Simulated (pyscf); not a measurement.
`[OH][Si]([OH])([OH])[CH]([F])[F]` → `[F][CH2][F]` + `[O]=[Si]([OH])[OH]` (elimination; singlet surface; C–Si, H–O broken, C–H formed). Structures and frequencies: ωB97X-D3(BJ)/def2-SVP in PySCF. Energies in kcal/mol from the reactant's lowest minimum found.

```tsv
level	barrier	reaction energy
PBE/def2-TZVP	…	+30.0
r²SCAN/def2-TZVP	…	…
B3LYP-D3(BJ)/def2-TZVP	68.2	+32.8
PBE0-D3(BJ)/def2-TZVP	67.2	+36.3
M06-2X/def2-TZVP	71.4	+37.2
ωB97M-D3(BJ)/def2-TZVP	69.4	+34.8
```

Task: Fill in the missing entries.

Result: 
- PBE/def2-TZVP, barrier: 60.4
- r²SCAN/def2-TZVP, barrier: 64.6
- r²SCAN/def2-TZVP, reaction energy: +34.1

The functionals in the table span 11.0 kcal/mol in this barrier, from PBE to M06-2X. On the product side the descent ends in a complex (not fully relaxed), 7.3 kcal/mol under the separated species and 41.3 kcal/mol under the saddle at ωB97X-D3(BJ)/def2-TZVP. At the saddle there is also a short H–Si contact that neither side keeps. The same reactants have a lower exit, to cyclic CH₃FO₃Si (SMILES O[Si]1(O)OC1F) + HF (barrier +61.4 kcal/mol at ωB97M-D3(BJ)/def2-TZVP, against +69.4 kcal/mol here). One saddle was located; it need not be the lowest between these sides.
